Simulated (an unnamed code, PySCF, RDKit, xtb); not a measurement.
# Which structure has the formula SiPF?, part 2 of 2

Given the formula SiPF and nothing else, which arrangement of the atoms is the most stable in the gas at 298.15 K, and what are its properties?

xtb, the unnamed code and PySCF; isolated molecules.

## (14) Electronic excitations (TD-PBE0/def2-SVPD)

An in-house driver calls PySCF's response routines at TD-PBE0/def2-SVPD; it has no typed input.

Output:

```text
coarse grid: 4336 points
cycle   1  E = -729.8918369017  dE =  2.949e-01  |g| = 5.046e-01  |ddm| = 2.179e+00
cycle   2  E = -729.6307418720  dE =  2.611e-01  |g| = 9.794e-01  |ddm| = 1.604e+00
cycle   3  E = -729.9401672316  dE = -3.094e-01  |g| = 2.586e-01  |ddm| = 1.362e+00
cycle   4  E = -729.9629736978  dE = -2.281e-02  |g| = 2.766e-02  |ddm| = 2.991e-01
cycle   5  E = -729.9631337312  dE = -1.600e-04  |g| = 9.533e-03  |ddm| = 3.312e-02
cycle   6  E = -729.9631661958  dE = -3.246e-05  |g| = 2.292e-03  |ddm| = 1.429e-02
cycle   7  E = -729.9631683657  dE = -2.170e-06  |g| = 2.580e-04  |ddm| = 3.494e-03
final grid: 35456 points
cycle   8  E = -730.0470899921  dE = -2.637e-06  |g| = 2.659e-03  |ddm| = 2.491e-02
cycle   9  E = -730.0470735742  dE =  1.642e-05  |g| = 6.780e-03  |ddm| = 1.232e-02
cycle  10  E = -730.0470927659  dE = -1.919e-05  |g| = 5.981e-04  |ddm| = 8.979e-03
cycle  11  E = -730.0470928422  dE = -7.621e-08  |g| = 1.214e-04  |ddm| = 5.189e-04
cycle  12  E = -730.0470928451  dE = -2.979e-09  |g| = 3.195e-05  |ddm| = 1.649e-04
cycle  13  E = -730.0470928454  dE = -2.988e-10  |g| = 4.703e-06  |ddm| = 4.434e-05
converged SCF energy = -730.0470928454

Static polarisability (au): isotropic 57.795, principal 48.739 48.739 75.908

Singlet excitations
state   eV       nm        f      main configurations
  1   2.6645    465.3   0.01974   H-1->L 0.97
  2   2.6645    465.3   0.01974   H->L 0.97
  3   3.8649    320.8   0.00000   H-1->L+1 0.50, H->L+2 0.50
  4   4.1348    299.9   0.00000   H->L+1 0.50, H-1->L+2 0.50
  5   4.1348    299.9   0.00000   H->L+2 0.50, H-1->L+1 0.50
  6   5.0931    243.4   0.00879   H-2->L 0.50, H-1->L+2 0.25, H->L+1 0.25
  7   7.1578    173.2   0.04933   H->L+3 0.53, H-1->L+3 0.34
  8   7.1578    173.2   0.04933   H-1->L+3 0.53, H->L+3 0.34

Triplet excitations (Tamm-Dancoff, eV): 1.9203 1.9203 2.8181
```

The roots found:

```csv
excited state,energy (eV),strength
1,2.664,0.0197
2,2.664,0.0197
3,3.865,0.0000
4,4.135,0.0000
5,4.135,0.0000
6,5.093,0.0088
7,7.158,0.0493
8,7.158,0.0493
```

## (15) NMR shieldings (GIAO PBE0/pcSseg-1)

An in-house driver calls PySCF's response routines at GIAO PBE0/pcSseg-1; it has no typed input.

Output:

```text
coarse grid: 4336 points
cycle   1  E = -730.1738515852  dE =  3.251e-01  |g| = 5.604e-01  |ddm| = 1.983e+00
cycle   2  E = -729.8545307908  dE =  3.193e-01  |g| = 1.103e+00  |ddm| = 1.674e+00
cycle   3  E = -730.2241991015  dE = -3.697e-01  |g| = 3.171e-01  |ddm| = 1.542e+00
cycle   4  E = -730.2543800683  dE = -3.018e-02  |g| = 3.295e-02  |ddm| = 3.625e-01
cycle   5  E = -730.2546883073  dE = -3.082e-04  |g| = 7.553e-03  |ddm| = 3.557e-02
cycle   6  E = -730.2547062495  dE = -1.794e-05  |g| = 2.085e-03  |ddm| = 1.243e-02
cycle   7  E = -730.2547076519  dE = -1.402e-06  |g| = 2.925e-04  |ddm| = 2.280e-03
final grid: 35456 points
cycle   8  E = -730.2771152983  dE = -5.318e-06  |g| = 3.388e-03  |ddm| = 1.120e-02
cycle   9  E = -730.2770890548  dE =  2.624e-05  |g| = 8.865e-03  |ddm| = 1.510e-02
cycle  10  E = -730.2771192474  dE = -3.019e-05  |g| = 4.999e-04  |ddm| = 1.159e-02
cycle  11  E = -730.2771193195  dE = -7.215e-08  |g| = 1.420e-04  |ddm| = 5.744e-04
cycle  12  E = -730.2771193227  dE = -3.233e-09  |g| = 4.991e-05  |ddm| = 1.206e-04
cycle  13  E = -730.2771193232  dE = -4.917e-10  |g| = 7.517e-06  |ddm| = 4.549e-05
converged SCF energy = -730.2771193232

GIAO shielding tensors (ppm)
atom      isotropic    diamagn.    paramagn.     s11        s22        s33       span
  0 F      271.012     471.774    -200.762    161.783    161.790    489.463    327.680
  1 P      869.323     967.305     -97.982    817.642    817.643    972.685    155.043
  2 Si     409.883     882.169    -472.286    171.454    171.456    886.739    715.286
```

Isotropic shieldings, averaged over atoms that the bond graph makes equivalent (absolute, not shifts):

```csv
atoms,shielding (ppm)
F1,271.0
P2,869.3
Si3,409.9
```

## (16) The cation at the same geometry (PBE0/def2-TZVPD)

Contents of input.yaml:

```yaml
crystal:
  periodic: [false, false, false]
  atoms:
    - symbol: F
      position_ang: [0.000000, 0.000000, -1.718009]
    - symbol: P
      position_ang: [0.000000, 0.000000, 1.832500]
    - symbol: Si
      position_ang: [0.000000, 0.000000, -0.114491]
basis:
  gaussian:
    orbitals: def2-TZVPD
total_charge: 1
magnetization:
  spin_polarized: true
  initial_magnetization: 1
hamiltonian:
  xc: {name: PBE0}
```

The run is started by

```sh
dft run input.yaml --threads 1 --pin off --max-ram 2610MiB --events-out events.jsonl --progress --plain --runs-dir runs
```

Output:

```text
Warning: RAYON_NUM_THREADS=1 ignored (pool sized by the plan → 1); use --threads N
[... 2 set-up lines as earlier in the session ...]
  parameter a = 0.25
  parameter kappa = 0.804
  parameter beta = 0.06672455060314922
  exchange = (1 - a)*pbe_x(kappa = kappa, mu = beta*pi^2/3) + a*exact_x
  correlation = pbe_c(beta = beta)
785 factors; their error is unknown
mean field evaluation 1: about -19856.3671 eV, gradient 5.5e1 eV
mean field evaluation 2: about -19745.9233 eV, gradient 1.7e2 eV
mean field evaluation 4: about -19864.0826 eV, gradient 1.4e1 eV
mean field evaluation 8: about -19865.3583 eV, gradient 4.7e-2 eV
mean field evaluation 16: about -19865.4028 eV, gradient 5.2e-4 eV
mean field -19865.40280293 eV, -730.0400877542 hartree, gradient 5.6e-5 eV, S^2 0.755313; 0 other end points of the search recorded, 0 dependent functions left out
reference -19865.40283153 eV, -730.0400888051 hartree; 19, 18 occupied and 107, 108 virtual orbitals, 785 factors
Total energy: -19865.40283153 eV, -730.0400888051 hartree
```

It took 5.4 s on 1 thread of Arm Neoverse V2, shared host.

Difference from the parent: 9.32 eV.

## (17) The anion at the same geometry (PBE0/def2-TZVPD)

Contents of input.yaml:

```yaml
crystal:
  periodic: [false, false, false]
  atoms:
    - {symbol: F, position_ang: [0.000000, 0.000000, -1.718009]}
    - {symbol: P, position_ang: [0.000000, 0.000000, 1.832500]}
    - {symbol: Si, position_ang: [0.000000, 0.000000, -0.114491]}
basis:
  gaussian: {orbitals: def2-TZVPD}
total_charge: -1
magnetization: {spin_polarized: true, initial_magnetization: 1}
hamiltonian: {xc: pbe0}
scf: {lower_state_search: off}
```

The run is started by

```sh
dft run input.yaml --threads 1 --pin off --max-ram 2610MiB --events-out events.jsonl --progress --plain --runs-dir runs
```

Output, shortened:

```text
Warning: RAYON_NUM_THREADS=1 ignored (pool sized by the plan → 1); use --threads N
[... 2 set-up lines as earlier in the session ...]
[...]
785 factors; their error is unknown
[...]
mean field -19875.97011873 eV, -730.4284294468 hartree, gradient 3.0e-6 eV, S^2 0.777543; 0 other end points of the search recorded, 0 dependent functions left out
reference -19875.97014735 eV, -730.4284304988 hartree; 20, 19 occupied and 106, 107 virtual orbitals, 785 factors
Total energy: -19875.97014735 eV, -730.4284304988 hartree
Checks for a lower state left out: stability, starts, cluster_reference, orbital_swaps, neighbouring_geometries, increment
```

It took 3.3 s on 1 thread of Arm Neoverse V2, shared host.

Parent less the species with the added electron: 1.25 eV.

## (18) The triplet at the same geometry (PBE0/def2-TZVPD)

Contents of input.yaml:

```yaml
crystal:
  periodic: [false, false, false]
  atoms:
    - {symbol: F, position_ang: [0.000000, 0.000000, -1.718009]}
    - {symbol: P, position_ang: [0.000000, 0.000000, 1.832500]}
    - {symbol: Si, position_ang: [0.000000, 0.000000, -0.114491]}
basis:
  gaussian:
    orbitals: def2-TZVPD
hamiltonian:
  xc: pbe0
magnetization:
  spin_polarized: true
  initial_magnetization: 2
```

The run is started by

```sh
dft run input.yaml --threads 1 --pin off --max-ram 2610MiB --events-out events.jsonl --progress --plain --runs-dir runs
```

Output, shortened:

```text
Warning: RAYON_NUM_THREADS=1 ignored (pool sized by the plan → 1); use --threads N
[... 7 set-up lines as earlier in the session ...]
785 factors; their error is unknown
mean field evaluation 1: about -19870.9149 eV, gradient 2.4e1 eV
mean field evaluation 2: about -19867.8458 eV, gradient 4.2e1 eV
mean field evaluation 4: about -19872.7944 eV, gradient 1.4e0 eV
mean field evaluation 8: about -19872.8543 eV, gradient 9.6e-2 eV
mean field evaluation 16: about -19872.8545 eV, gradient 2.0e-5 eV
mean field -19872.85451640 eV, -730.3139331732 hartree, gradient 2.1e-5 eV, S^2 2.010549; 1 other end points of the search recorded, 0 dependent functions left out
reference -19872.85455184 eV, -730.3139344756 hartree; 20, 18 occupied and 106, 108 virtual orbitals, 785 factors
Total energy: -19872.85455184 eV, -730.3139344756 hartree
```

Wall time 6 s (1 thread of Arm Neoverse V2, shared host).

It lies 1.87 eV above the singlet.

## (19) Stability of the closed-shell solution (PBE0/def2-SVP)

Contents of job.py:

```python
from pyscf import gto, dft

mol = gto.M(
    atom='''
F      0.000000     0.000000    -1.718009
P      0.000000     0.000000     1.832500
Si     0.000000     0.000000    -0.114491
''',
    basis='def2-svp',
    verbose=3,
    spin=0,
    charge=0,
    max_memory=1860,
)

ks = dft.RKS(mol)
ks.xc = 'pbe0'
ks = ks.density_fit(auxbasis='def2-universal-jkfit')
ks.max_cycle = 100
ks.grids.level = 3
ks.kernel()
if not ks.converged:
    ks = ks.newton().run(ks.mo_coeff, ks.mo_occ)

e_final = ks.e_tot
print('Final energy', e_final)
mo_i, mo_e, stable_i, stable_e = ks.stability(internal=True, external=True, return_status=True)
print('stable: internal', stable_i, 'external', stable_e)
```

The run is started by

```sh
OMP_NUM_THREADS=1 python job.py
```

Output:

```text
converged SCF energy = -730.033050955889
Final energy -730.0330509558888
<class 'pyscf.df.df_jk.DFRKS'> wavefunction is stable in the internal stability analysis
<class 'pyscf.df.df_jk.DFRKS'> wavefunction is stable in the real -> complex stability analysis
<class 'pyscf.df.df_jk.DFRKS'> wavefunction is stable in the RHF/RKS -> UHF/UKS stability analysis
stable: internal True external True
```

## (20) Summary of results

The summary covers parts 1 to 2.

```
                                                       quantity                                                                  value
                                         lowest structure found                                                  F[Si]#P, singlet, C∞v
                                                  next finalist                     [F]1[Si][P]1 ‡, singlet, 25.7 kcal/mol higher in G
                      share at equilibrium, among the finalists                                                                100.0 %
                                                         funnel  6 starts, 3 minima at GFN2-xTB, 4 screening runs, 3 relaxed, 3 ranked
harmonic wavenumbers, lowest and highest (PBE0-D3(BJ)/def2-SVP)                                                      147 and 1045 cm⁻¹
                            rotational constants, same geometry                                                            0.1089 cm⁻¹
                                dipole moment (PBE0/def2-TZVPD)                                                                 1.18 D
                                  HOMO energy (PBE0/def2-TZVPD)                                                               -7.13 eV
                                  LUMO energy (PBE0/def2-TZVPD)                                                               -3.05 eV
                                HOMO–LUMO gap (PBE0/def2-TZVPD)                                                                4.08 eV
                          lowest excitation (TD-PBE0/def2-SVPD)                                                    2.66 eV (f = 0.020)
            lowest triplet excitation, same level, Tamm-Dancoff                                                                1.92 eV
                                     vertical ionisation energy                                                                9.32 eV
                                     vertical electron affinity                                                                1.25 eV
                                  vertical triplet less singlet                                                               +1.87 eV
```

`F[Si]#P` comes out lowest. Among the finalists first place is clear (25.7 kcal/mol); structures outside the list aren't covered. PBE0-D3(BJ)/def2-SVP, HF/def2-TZVPP and MP2/def2-TZVPP already put its bonding pattern lowest among the structures in one piece. A large T1 diagnostic among the finalists warns that one reference determinant may not suffice. It concerns: the finalist [F]1[Si][P]1 ‡ (singlet). Lowest found is not proven lowest: the search is finite, and each finalist counts with one conformer.

‡ marks the bonded skeleton alone, with all bonds drawn single: no Lewis structure was assigned that passes a check against the bond lengths.
